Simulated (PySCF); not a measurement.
**CClF (SMILES F[C]Cl): levels of theory compared**

Aim: a comparison of 6 runs (U-r2SCAN/STO-6G, U-wB97X-V/STO-6G, UB3LYP/STO-6G, UM06-2X/STO-6G, UPBE/STO-6G, UPBE0/STO-6G) of CClF. 

The results are computed with PySCF 2.14.0.

18 further runs of the same task are left out: 6 that didn't finish, 12 set aside as unsound or not needed.

## (1) The structure to begin with

CClF has 3 atoms, charge 0, and is taken as a triplet. As SMILES, `F[C]Cl`. The F1–C2 distance was set to 2.930 Å, away from the relaxed value. At this shape a bond of the SMILES string is far longer than usual.

Bond lengths: C2–Cl3 1.644 Å.

## (2) The energy at U-r2SCAN/STO-6G (run 1)

run.py reads:

```python
from pyscf import gto, dft

mol = gto.M(
    atom='''
F     -3.660534     3.547925    -1.604022
C     -0.409277    -0.741132    -0.303811
Cl     2.296395    -0.467329     1.198634
''',
    spin=2,
    unit='bohr',
    basis='sto-6g',
    verbose=3,
    max_memory=1860,
    charge=0,
)

myscf = dft.UKS(mol)
myscf.xc = 'r2scan'
myscf.grids.level = 5
myscf.conv_tol = 1e-10
myscf.kernel()
if not myscf.converged:
    myscf = myscf.newton().run(myscf.mo_coeff, myscf.mo_occ)

energy = myscf.e_tot
print('Final energy', energy)
```

Launch:

```console
$ OMP_NUM_THREADS=1 python run.py
```

The log of the run:

```text
WARN: HOMO -0.110281504723417 >= LUMO -0.328893491651619

WARN: HOMO 0.464627344255126 >= LUMO -0.0182058912704894

WARN: HOMO 0.23707026302553 >= LUMO 0.121485643680982

WARN: HOMO 0.190982431089609 >= LUMO 0.101290214197724

WARN: HOMO -0.0766052547311352 >= LUMO -0.0896746312532523

WARN: HOMO -0.00347592975096261 >= LUMO -0.102675108292804

WARN: HOMO 0.0780357154859161 >= LUMO -0.0395975085690657

WARN: HOMO 0.102213463735854 >= LUMO -0.0206276140033295

WARN: HOMO 0.109950226674564 >= LUMO -0.0233170272342587

WARN: HOMO 0.0929209514486176 >= LUMO -0.0507721679212472

WARN: HOMO -0.0853467028047168 >= LUMO -0.0863302079171824

WARN: HOMO -0.0308101809609229 >= LUMO -0.157844506016939

WARN: HOMO -0.0516366847428944 >= LUMO -0.148644415567072

WARN: HOMO -0.0663397862322208 >= LUMO -0.128160130393388

WARN: HOMO -0.0719754517060494 >= LUMO -0.104741232190423

WARN: HOMO -0.0808316224654475 >= LUMO -0.0861963365179015

SCF not converged.
SCF energy = -595.594187432936 after 50 cycles  <S^2> = 2.0021444  2S+1 = 3.0014293
converged SCF energy = -595.595260694807  <S^2> = 2.0021492  2S+1 = 3.0014325
Final energy -595.5952606948072
```

It took 70 s on 1 thread of Arm Neoverse V1, shared host; peak memory 0.42 GiB.

## (3) The energy at U-wB97X-V/STO-6G (run 2)

input.py reads:

```python
from pyscf import gto, dft

molecule = gto.Mole()
molecule.atom = 'F -1.937071 1.877481 -0.848812; C -0.216580 -0.392190 -0.160770; Cl 1.215200 -0.247300 0.634290'
molecule.max_memory = 1860
molecule.verbose = 3
molecule.basis = 'sto-6g'
molecule.spin = 2
molecule.build()

mf = dft.UKS(molecule, xc='wb97x-v')
mf.grids.level = 5
mf.conv_tol = 1e-10
mf.nlcgrids.level = 1
mf.kernel()
if not mf.converged:
    mf = mf.newton().run(mf.mo_coeff, mf.mo_occ)

e_final = mf.e_tot
print('E(%s) = %.9f' % ('WB97X-V', e_final))
```

Launch:

```console
$ OMP_NUM_THREADS=1 python input.py
```

The log of the run:

```text
WARN: HOMO -0.0468830573195212 >= LUMO -0.351742795241069

WARN: HOMO 0.347175577305868 >= LUMO 0.0819809981972919

WARN: HOMO 0.231677916669521 >= LUMO 0.171960042805729

converged SCF energy = -595.556543771826  <S^2> = 2.0016413  2S+1 = 3.001094
E(WB97X-V) = -595.556543772
```

It took 61 s on 1 thread of Arm Neoverse V1, shared host; peak memory 0.2 GiB.

Run 3 isn't shown in full; the table further down has it.

## (4) A single-point energy at UM06-2X/STO-6G (run 4)

input.py reads:

```python
from pyscf import gto, dft

mol = gto.M(
    atom='''
F     -3.660534     3.547925    -1.604022
C     -0.409277    -0.741132    -0.303811
Cl     2.296395    -0.467329     1.198634
''',
    unit='bohr',
    charge=0,
    max_memory=1860,
    basis='sto-6g',
    spin=2,
    verbose=3,
)

myscf = dft.UKS(mol, xc='m06-2x')
myscf.grids.level = 5
myscf.conv_tol = 1e-10
myscf.kernel()
if not myscf.converged:
    myscf = myscf.newton().run(myscf.mo_coeff, myscf.mo_occ)

e_tot = myscf.e_tot
print('E = %.10f Eh' % e_tot)
```

Launch:

```console
$ OMP_NUM_THREADS=1 python input.py
```

The log of the run:

```text
WARN: HOMO -0.0637975463196102 >= LUMO -0.346146696834642

WARN: HOMO 0.352105430966303 >= LUMO 0.0211795106564028

WARN: HOMO 0.130642650957937 >= LUMO 0.12294806393959

WARN: HOMO 0.133330240520499 >= LUMO 0.121648374108081

WARN: HOMO 0.129565209695736 >= LUMO 0.123072370703712

WARN: HOMO 0.139816968992313 >= LUMO 0.118949287258934

WARN: HOMO 0.204323814144176 >= LUMO 0.0946214172097873

WARN: HOMO 0.190088631974118 >= LUMO 0.100740598319128

WARN: HOMO 0.234742638121557 >= LUMO 0.188984140743718

WARN: HOMO 0.539609699622331 >= LUMO 0.402323080161158

WARN: HOMO -0.0847917906238695 >= LUMO -0.114767102141988

SCF not converged.
SCF energy = -595.565698573652 after 50 cycles  <S^2> = 2.0031264  2S+1 = 3.0020836
converged SCF energy = -595.566935113599  <S^2> = 2.0031096  2S+1 = 3.0020723
E = -595.5669351136 Eh
```

It took 86 s on 1 thread of Arm Neoverse V1, shared host; peak memory 0.41 GiB.

Run 5 isn't shown in full; the table further down has it.

## (5) The energy at UPBE0/STO-6G (run 6)

run.py reads:

```python
from pyscf import gto, dft

mol = gto.Mole()
mol.atom = '''
F     -1.937071     1.877481    -0.848812
C     -0.216580    -0.392190    -0.160770
Cl     1.215200    -0.247300     0.634290
'''
mol.verbose = 4
mol.max_memory = 1860
mol.basis = 'sto-6g'
mol.spin = 2
mol.build()

mf = dft.UKS(mol)
mf.xc = 'pbe0'
mf.grids.level = 5
mf.conv_tol = 1e-10
mf.kernel()
if not mf.converged:
    mf = mf.newton().run(mf.mo_coeff, mf.mo_occ)

etot = mf.e_tot
print(f'total energy: {etot:.8f} hartree')
```

Launch:

```console
$ OMP_NUM_THREADS=1 python run.py
```

The log of the run:

```text
PySCF version 2.14.0

[INPUT] num. atoms = 3
[INPUT] num. electrons = 32
[INPUT] charge = 0
[INPUT] spin (= nelec alpha-beta = 2S) = 2
[INPUT] symmetry False subgroup None
[INPUT] Mole.unit = angstrom
[INPUT] Symbol           X                Y                Z      unit          X                Y                Z       unit  Magmom
[INPUT]  1 F     -1.937071000000   1.877481000000  -0.848812000000 AA   -3.660533673837   3.547924894075  -1.604022211244 Bohr   0.0
[INPUT]  2 C     -0.216580000000  -0.392190000000  -0.160770000000 AA   -0.409276884058  -0.741131688793  -0.303811269046 Bohr   0.0
[INPUT]  3 Cl     1.215200000000  -0.247300000000   0.634290000000 AA    2.296395186571  -0.467329270605   1.198634383550 Bohr   0.0

nuclear repulsion = 62.4240076563413
number of shells = 11
number of NR pGTOs = 114
number of NR cGTOs = 19
basis = sto-6g
ecp = {}

[... 31 lines left out ...]
[... the frontier-level lines of each cycle are left out ...]
[... 9 lines left out ...]
[... 11 lines left out ...]
[... 36 lines left out ...]
[... 11 lines left out ...]
[... 11 lines left out ...]
[... 11 lines left out ...]
[... 11 lines left out ...]
[... 2 lines left out ...]
SCF not converged.
SCF energy = -586.322370460826 after 50 cycles  <S^2> = 2.0015476  2S+1 = 3.0010316
[... 50 lines left out ...]

Initial guess E= -586.322370460826  |g|= 0.4845
macro= 0  E= -586.669281714937  delta_E= -0.346911  |g|= 0.4845  1 KF 6 JK
macro= 1  E= -590.24042243041  delta_E= -3.57114  |g|= 2.52878  3 KF 15 JK
macro= 2  E= -593.396518004039  delta_E= -3.1561  |g|= 1.8446  3 KF 15 JK
macro= 3  E= -594.399476534203  delta_E= -1.00296  |g|= 1.53214  2 KF 14 JK
macro= 4  E= -595.059936252171  delta_E= -0.66046  |g|= 0.670772  2 KF 14 JK
macro= 5  E= -595.158698942734  delta_E= -0.0987627  |g|= 0.225087  3 KF 17 JK
macro= 6  E= -595.352035754363  delta_E= -0.193337  |g|= 0.10164  3 KF 19 JK
macro= 7  E= -595.376952794155  delta_E= -0.024917  |g|= 0.0178678  3 KF 10 JK
macro= 8  E= -595.377221533294  delta_E= -0.000268739  |g|= 0.000830778  2 KF 9 JK
macro= 9  E= -595.377365567305  delta_E= -0.000144034  |g|= 0.000129555  4 KF 27 JK
macro= 10  E= -595.377365597841  delta_E= -3.05359e-08  |g|= 1.60361e-05  2 KF 8 JK
macro= 11  E= -595.377365670909  delta_E= -7.30678e-08  |g|= 2.70031e-05  1 KF 7 JK
macro= 12  E= -595.377365670935  delta_E= -2.6489e-11  |g|= 4.09213e-06  1 KF 3 JK
Canonicalize SCF orbitals
macro X = 13  E=-595.377365670935  |g|= 4.09213e-06  total 31 KF 178 JK
converged SCF energy = -595.377365670935  <S^2> = 2.0022695  2S+1 = 3.0015126
total energy: -595.37736567 hartree
```

Run time: 46 s. Hardware: 1 thread of Arm Neoverse V1, shared host; peak memory 0.35 GiB.

## (6) All runs side by side

```
run             level  nlc grid  energy (Eh)  dipole moment (D)  HOMO energy (eV)  LUMO energy (eV)  wall time
  1   U-r2SCAN/STO-6G         –  -595.595261               0.33             -2.66             -1.55       70 s
  2  U-wB97X-V/STO-6G         1  -595.556544               0.16             -6.58              2.15       61 s
  3     UB3LYP/STO-6G         –  -595.626151               0.38             -3.80             -0.79      9.6 s
  4    UM06-2X/STO-6G         –  -595.566935               0.10             -5.45              0.66       86 s
  5       UPBE/STO-6G         –  -595.276994               0.52             -2.11             -1.99      9.3 s
  6      UPBE0/STO-6G         –  -595.377366               0.25             -4.08             -0.49       46 s
```

## (7) What came out

| quantity | value |
| --- | --- |
| run 6: total energy | -595.37737 Eh |
| run 6: dipole moment | 0.25 D |
| run 6: HOMO energy (highest over α and β) | -4.08 eV |
| run 6: LUMO energy (lowest over α and β) | -0.49 eV |
| run 6: ⟨S²⟩ | 2.002 |

The dipole moment (its size) runs from 0.10 D (UM06-2X/STO-6G) to 0.52 D (UPBE/STO-6G). Totals of different functionals can't be ranked against each other. In runs 1, 2, 3, 4, 5, 6 the basis is minimal, so the values are rough. All runs together took 4.7 min, the longest 86 s.
